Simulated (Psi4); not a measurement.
# OMP2/def2-TZVPPD (density fitting for correlation) run of AlH3 (SMILES [AlH3])

Aim: the vertical electron affinity of AlH3 at OMP2/def2-TZVPPD (density fitting for correlation), from 2 runs. 

The calculation is run with Psi4 1.11.

1 further run of the same task is left out (set aside as unsound or not needed).

### Step 1. The structure to begin with

AlH3 has 4 atoms, charge 0, and is taken as a singlet. SMILES: `[AlH3]`. The shape is that of a PBE0-D4/def2-TZVP optimisation.

Bond lengths: Al1–H2 1.586 Å, Al1–H3 1.586 Å, Al1–H4 1.586 Å. Angles: H2–Al1–H3 120.0°, H2–Al1–H4 120.0°, H3–Al1–H4 120.0°.

### Step 2. The energy at OMP2/def2-TZVPPD (density fitting for correlation)

run.py reads:

```python
import psi4

psi4.set_memory('2200 MB')
psi4.set_num_threads(1)
psi4.set_output_file('output.dat', False)

geom = psi4.geometry("""
Al     0.013700    -0.014800    -0.005100
H      0.633200     0.670900     1.283600
H     -1.340800    -0.832000     0.105100
H      0.749400     0.115700    -1.403900
units angstrom
symmetry c1
""")

options = {'basis': 'def2-TZVPPD', 'puream': True, 'e_convergence': 1e-09, 'd_convergence': 1e-08, 'scf_type': 'pk', 'num_frozen_docc': 5}
psi4.set_options(options)

energy_value = psi4.energy('omp2')
print(f'total energy {energy_value:.8f} hartree = {energy_value * 27.211386:.5f} eV')
```

On the command line:

```bash
$ python run.py
```

output.dat:

```text
Psi4 1.11 release

   => Loading Basis Set <=

    Name: DEF2-TZVPPD
    Role: ORBITAL
    Keyword: BASIS

         ---------------------------------------------------------
                                   SCF
                              RHF Reference
                        1 Threads,   2098 MiB Core
         ---------------------------------------------------------

  ==> Geometry <==

    Molecular point group: c1
    Full point group: C1

    Geometry (in Angstrom), charge = 0, multiplicity = 1:

       Center              X                  Y                   Z               Mass
    ------------   -----------------  -----------------  -----------------  -----------------
         AL          -0.000023511988     0.000033588554    -0.000003358855    26.981538530000
         H            0.619476488012     0.685733588554     1.288696641145     1.007825032230
         H           -1.354523511988    -0.817166411446     0.110196641145     1.007825032230
         H            0.735676488012     0.130533588554    -1.398803358855     1.007825032230

  Running in c1 symmetry.

  Rotational constants: A =      4.43438  B =      4.43420  C =      2.21715 [cm^-1]
  Rotational constants: A = 132939.30202  B = 132934.09030  C =  66468.35585 [MHz]
  Nuclear repulsion =   13.592190814956911

  Charge       = 0
  Multiplicity = 1
  Electrons    = 16
  Nalpha       = 8
  Nbeta        = 8

  ==> Algorithm <==

  SCF Algorithm Type is PK.
  DIIS enabled.
  MOM disabled.
  Fractional occupation disabled.
  Guess Type is SAD.
  Energy threshold   = 1.00e-09
  Density threshold  = 1.00e-08
  Integral threshold = 1.00e-12

  ==> Primary Basis <==

  Basis Set: DEF2-TZVPPD
    Blend: DEF2-TZVPPD
    Number of shells: 37
    Number of basis functions: 99
    Number of Cartesian functions: 109
    Spherical Harmonics?: true
    Max angular momentum: 3

  ==> Integral Setup <==

  Using in-core PK algorithm.
   Calculation information:
      Number of atoms:                   4
      Number of AO shells:              37
      Number of primitives:             56
      Number of atomic orbitals:       109
      Number of basis functions:        99

      Integral cutoff                 1.00e-12
      Number of threads:                 1

  Performing in-core PK
  Using 24507450 doubles for integral storage.
  We computed 247174 shell quartets total.
  Whereas there are 247456 unique shell quartets.

  ==> DiskJK: Disk-Based J/K Matrices <==

    J tasked:                  Yes
    K tasked:                  Yes
    wK tasked:                  No
    Memory [MiB]:             1573
    Schwarz Cutoff:          1E-12

  Minimum eigenvalue in the overlap matrix is 9.2960666258E-04.
  Reciprocal condition number of the overlap matrix is 1.5805207565E-04.
    Using symmetric orthogonalization.

  ==> Pre-Iterations <==

  SCF Guess: Superposition of Atomic Densities via on-the-fly atomic UHF (no occupation information).

   -------------------------
    Irrep   Nso     Nmo
   -------------------------
     A         99      99
   -------------------------
    Total      99      99
   -------------------------

  ==> Iterations <==

                        Total Energy        Delta E     RMS |[F,P]|

   @RHF iter SAD:  -243.01260871440672   -2.43013e+02   0.00000e+00
   @RHF iter   1:  -243.63490859846567   -6.22300e-01   1.24665e-03 DIIS/ADIIS
   @RHF iter   2:  -243.64129794307314   -6.38934e-03   3.06962e-04 DIIS/ADIIS
   @RHF iter   3:  -243.64184555542852   -5.47612e-04   8.02549e-05 DIIS
   @RHF iter   4:  -243.64194214981291   -9.65944e-05   1.03314e-05 DIIS
   @RHF iter   5:  -243.64194385308565   -1.70327e-06   1.31095e-06 DIIS
   @RHF iter   6:  -243.64194387639321   -2.33076e-08   1.65707e-07 DIIS
   @RHF iter   7:  -243.64194387680379   -4.10580e-10   1.50794e-08 DIIS
   @RHF iter   8:  -243.64194387680683   -3.04112e-12   1.06615e-09 DIIS
  Energy and wave function converged.

  ==> Post-Iterations <==

    Orbital Energies [Eh]
    ---------------------

    Doubly Occupied:

       1A    -58.474183     2A     -4.890153     3A     -3.205599
       4A     -3.202788     5A     -3.202787     6A     -0.568659
       7A     -0.431682     8A     -0.431668

    Virtual:

       9A      0.032522    10A      0.050670    11A      0.103083
      12A      0.105023    13A      0.105027    14A      0.116137
      15A      0.116137    16A      0.148664    17A      0.148667
      18A      0.209919    19A      0.235069    20A      0.249827
      21A      0.249835    22A      0.284052    23A      0.300208
      24A      0.300210    25A      0.322475    26A      0.351513
      27A      0.351515    28A      0.372729    29A      0.393873
      30A      0.401098    31A      0.401106    32A      0.484611
      33A      0.484615    34A      0.551753    35A      0.597962
      36A      0.597964    37A      0.683610    38A      0.757989
      39A      0.757998    40A      0.896163    41A      0.896167
      42A      0.937676    43A      0.958068    44A      0.966953
      45A      0.966960    46A      0.967101    47A      1.024327
      48A      1.024333    49A      1.076104    50A      1.076117
      51A      1.269472    52A      1.285735    53A      1.289108
      54A      1.289120    55A      1.332306    56A      1.332315
      57A      1.580777    58A      1.677936    59A      1.738528
      60A      1.738566    61A      2.165955    62A      2.430164
      63A      2.430215    64A      3.108124    65A      3.180628
      66A      3.180652    67A      3.448970    68A      3.448999
      69A      3.483057    70A      3.523596    71A      3.523637
      72A      3.610943    73A      3.631756    74A      3.631772
      75A      3.659582    76A      3.659594    77A      3.665007
      78A      3.739356    79A      3.924620    80A      3.924721
      81A      3.956425    82A      3.956427    83A      3.972064
      84A      4.013602    85A      4.246893    86A      4.246940
      87A      4.300309    88A      4.342556    89A      4.342563
      90A      4.432072    91A      4.432109    92A      4.661194
      93A      4.698132    94A      4.870053    95A      4.870109
      96A      9.015641    97A      9.871956    98A     10.303870
      99A     10.303947

    Final Occupation by Irrep:
              A
    DOCC [     8 ]
    NA   [     8 ]
    NB   [     8 ]

  @RHF Final Energy:  -243.64194387680683

   => Energetics <=

    Nuclear Repulsion Energy =             13.5921908149569113
    One-Electron Energy =                -365.6532300922310696
    Two-Electron Energy =                 108.4190954004673557
    Total Energy =                       -243.6419438768068062

Computation Completed

Properties will be evaluated at   0.000000,   0.000000,   0.000000 [a0]

Properties computed using the SCF density matrix

 Multipole Moments:

 ------------------------------------------------------------------------------------
     Multipole            Electronic (a.u.)      Nuclear  (a.u.)        Total (a.u.)
 ------------------------------------------------------------------------------------

 L = 1.  Multiply by 2.5417464519 to convert [e a0] to [Debye]
 Dipole X            :         -0.0010991            0.0006119           -0.0004871
 Dipole Y            :          0.0015540           -0.0008742            0.0006799
 Dipole Z            :         -0.0001405            0.0000874           -0.0000531
 Magnitude           :                                                    0.0008381

 ------------------------------------------------------------------------------------

	total time  =          2 seconds =       0.03 minutes
  Constructing Basis Sets for DFOCC...

   => Loading Basis Set <=

    Name: (DEF2-TZVPPD AUX)
    Role: JKFIT
    Keyword: DF_BASIS_SCF

   => Loading Basis Set <=

    Name: (DEF2-TZVPPD AUX)
    Role: RIFIT
    Keyword: DF_BASIS_CC

  Module DFOCC Options:
  ----------------------------------------------------------------------------
  ACTIVE                        => (empty)
  BASIS_RELATIVISTIC            => (empty)
  BENCH                         => (empty)
  CC_DIIS_MAX_VECS              => (empty)
  CC_DIIS_MIN_VECS              => (empty)
  CC_LAMBDA                     => (empty)
  CC_MAXITER                    => (empty)
  CC_TYPE                       => (empty)
  CHOLESKY                      => FALSE           !
  CHOLESKY_TOLERANCE            => (empty)
  CI_TYPE                       => (empty)
  COMPUT_S2                     => (empty)
  CUBEPROP_BASIS_FUNCTIONS      => (empty)
  CUBEPROP_FILEPATH             => (empty)
  CUBEPROP_ISOCONTOUR_THRESHOLD => (empty)
  CUBEPROP_ORBITALS             => (empty)
  CUBEPROP_TASKS                => (empty)
  CUBIC_BASIS_TOLERANCE         => (empty)
  CUBIC_BLOCK_MAX_POINTS        => (empty)
  CUBIC_GRID_OVERAGE            => (empty)
  CUBIC_GRID_SPACING            => (empty)
  CUTOFF                        => (empty)
  DDX                           => (empty)
  DEBUG                         => (empty)
  DERTYPE                       => (empty)
  DF_BASIS_CC                   => (empty)
  DIE_IF_NOT_CONVERGED          => (empty)
  DKH_ORDER                     => (empty)
  DOCC                          => (empty)
  DO_DIIS                       => (empty)
  DO_LEVEL_SHIFT                => (empty)
  DO_SCS                        => FALSE           !
  DO_SOS                        => FALSE           !
  E3_SCALE                      => (empty)
  EKT_IP                        => (empty)
  EXTERNAL_POTENTIAL_SYMMETRY   => (empty)
  E_CONVERGENCE                 => 1e-09           !
  FREEZE_CORE                   => (empty)
  FREEZE_CORE_POLICY            => (empty)
  FROZEN_DOCC                   => (empty)
  FROZEN_UOCC                   => (empty)
  HESS_TYPE                     => (empty)
  INTEGRAL_CUTOFF               => (empty)
  INTEGRAL_PACKAGE              => (empty)
  LEVEL_SHIFT                   => (empty)
  LINEQ_SOLVER                  => (empty)
  LITERAL_CFOUR                 => (empty)
  LS_THC_BASIS_TOLERANCE        => (empty)
  LS_THC_DF                     => (empty)
  LS_THC_PRUNING_SCHEME         => (empty)
  LS_THC_RADIAL_POINTS          => (empty)
  LS_THC_SPHERICAL_POINTS       => (empty)
  LS_THC_S_EPSILON              => (empty)
  LS_THC_WEIGHTS_TOLERANCE      => (empty)
  MAT_NUM_COLUMN_PRINT          => (empty)
  MAX_MOGRAD_CONVERGENCE        => (empty)
  MAX_RADIAL_MOMENT             => (empty)
  MBIS_D_CONVERGENCE            => (empty)
  MBIS_MAXITER                  => (empty)
  MBIS_PRUNING_SCHEME           => (empty)
  MBIS_RADIAL_POINTS            => (empty)
  MBIS_SPHERICAL_POINTS         => (empty)
  MOLDEN_WITH_VIRTUAL           => (empty)
  MOLDEN_WRITE                  => (empty)
  MO_DIIS_NUM_VECS              => (empty)
  MO_MAXITER                    => (empty)
  MO_STEP_MAX                   => (empty)
  MP2_AMP_TYPE                  => (empty)
  MP2_OS_SCALE                  => (empty)
  MP2_SOS_SCALE                 => (empty)
  MP2_SOS_SCALE2                => (empty)
  MP2_SS_SCALE                  => (empty)
  MP2_TYPE                      => (empty)
  MP_TYPE                       => (empty)
  NAT_ORBS                      => FALSE           !
  NUM_FROZEN_DOCC               => 5               !
  NUM_FROZEN_UOCC               => (empty)
  NUM_GPUS                      => (empty)
  OCC_ORBS_PRINT                => (empty)
  OEPROP                        => (empty)
  OO_SCALE                      => (empty)
  OPT_METHOD                    => (empty)
  ORBITAL_OPTIMIZER_PACKAGE     => (empty)
  ORB_OPT                       => TRUE            !
  ORB_RESP_SOLVER               => (empty)
  ORTH_TYPE                     => (empty)
  PARENT_SYMMETRY               => (empty)
  PCG_BETA_TYPE                 => (empty)
  PCG_CONVERGENCE               => (empty)
  PCG_MAXITER                   => (empty)
  PCM                           => (empty)
  PE                            => (empty)
  PPL_TYPE                      => (empty)
  PRINT                         => (empty)
  PRINT_NOONS                   => (empty)
  PROPERTIES                    => (empty)
  PROPERTIES_ORIGIN             => (empty)
  PUREAM                        => TRUE            !
  QCHF                          => (empty)
  QC_MODULE                     => (empty)
  RAS1                          => (empty)
  RAS2                          => (empty)
  RAS3                          => (empty)
  RAS4                          => (empty)
  READ_SCF_3INDEX               => (empty)
  REGULARIZATION                => (empty)
  REG_PARAM                     => (empty)
  RELATIVISTIC                  => (empty)
  REMP_A                        => (empty)
  RESTRICTED_DOCC               => (empty)
  RESTRICTED_UOCC               => (empty)
  RMS_MOGRAD_CONVERGENCE        => (empty)
  R_CONVERGENCE                 => (empty)
  SCF_TYPE                      => PK              !
  SCREENING                     => (empty)
  SCS_TYPE                      => (empty)
  SOCC                          => (empty)
  SOS_TYPE                      => (empty)
  TRIPLES_IABC_TYPE             => (empty)
  WFN                           => (empty)
  WFN_TYPE                      => DF-OMP2         !
  WRITER_FILE_LABEL             => (empty)
  ZORA_BASIS_TOLERANCE          => (empty)
  ZORA_NR_DEBUG                 => (empty)
  ZORA_PRUNING_SCHEME           => (empty)
  ZORA_RADIAL_POINTS            => (empty)
  ZORA_SPHERICAL_POINTS         => (empty)

	Warning: cc_lambda option is changed to TRUE
	For this residual convergence, default PCG convergence is:     1.00e-07
	For this energy convergence, default RMS orbital gradient is:     3.16e-07
	For this energy convergence, default MAX orbital gradient is:     2.00e-06

 ==============================================================================
 ==============================================================================
 ==============================================================================

                      DF-OMP2 (DF-OO-MP2)

 ==============================================================================
 ==============================================================================
 ==============================================================================

	MO Hessian type is changed to 'HF'
	MO spaces...

	 FC   OCC   VIR   FV
	----------------------
	  5    3    91    0
	Number of basis functions in the DF-HF basis: 182
	Number of basis functions in the DF-CC basis: 256

	Minimum required memory for amplitudes:      1.71 MB

	Computing DF-MP2 energy using SCF MOs (Canonical DF-MP2)...
	=======================================================================
	Nuclear Repulsion Energy (a.u.)    :    13.59219081495691
	DF-HF Energy (a.u.)                :  -243.64194387680683
	REF Energy (a.u.)                  :  -243.64194387680683
	DF-MP2 Correlation Energy (a.u.)   :    -0.09439657005991
	DF-MP2 Total Energy (a.u.)         :  -243.73634044686673
	=======================================================================

	Number of independent-pairs: 743

 ==============================================================================
 ================ Performing DF-OMP2 iterations... ============================
 ==============================================================================
	            Minimizing DF-MP2-L Functional
	            ------------------------------
 Iter       E_total           DE           RMS MO Grad      MAX MO Grad      RMS T2
 ----    ---------------    ----------     -----------      -----------     ----------
	successfully fired up coupled DIIS...
   1     -243.7367068561     -3.49e-04       1.17e-04         1.79e-03        1.19e-05
   2     -243.7367243006     -1.74e-05       8.86e-05         1.55e-03        1.08e-06
   3     -243.7367378098     -1.35e-05       7.36e-05         1.30e-03        3.69e-07
   4     -243.7367680095     -3.02e-05       6.82e-06         1.30e-04        2.81e-07
   5     -243.7367681146     -1.05e-07       5.08e-06         1.21e-04        2.73e-08
   6     -243.7367681791     -6.44e-08       3.49e-06         8.50e-05        1.47e-08
   7     -243.7367682359     -5.68e-08       6.71e-08         1.05e-06        2.00e-09
   8     -243.7367682359     -2.73e-12       8.54e-09         1.35e-07        3.04e-10
   9     -243.7367682359     -3.98e-13       5.97e-09         1.13e-07        2.92e-11

 ==============================================================================
 ======================== DF-OMP2 ITERATIONS ARE CONVERGED ====================
 ==============================================================================

	Computing MP2 energy using optimized MOs...
	=======================================================================
	Nuclear Repulsion Energy (a.u.)    :    13.59219081495691
	DF-HF Energy (a.u.)                :  -243.64194387680683
	REF Energy (a.u.)                  :  -243.64160850667585
	DF-MP2 Correlation Energy (a.u.)   :    -0.09482435907771
	DF-MP2 Total Energy (a.u.)         :  -243.73676823588454
	=======================================================================

	=======================================================================
	================ DF-OMP2 FINAL RESULTS ================================
	=======================================================================
	Nuclear Repulsion Energy (a.u.)    :    13.59219081495691
	DF-HF Energy (a.u.)                :  -243.64194387680683
	REF Energy (a.u.)                  :  -243.64160850667585
	DF-OMP2 Correlation Energy (a.u.)  :    -0.09482435907765
	Edfomp2 - Eref (a.u.)              :    -0.09515972920863
	DF-OMP2 Total Energy (a.u.)        :  -243.73676823588448
	=======================================================================

	total time  =          3 seconds =       0.05 minutes
```

On the terminal:

```text
total energy -243.73676824 hartree = -6632.41528 eV
```

Wall time 6.6 s (1 thread of AMD EPYC 7R43 (Zen 3), shared host); peak memory 0.38 GiB.

(Part 1 of 2 ends here.)
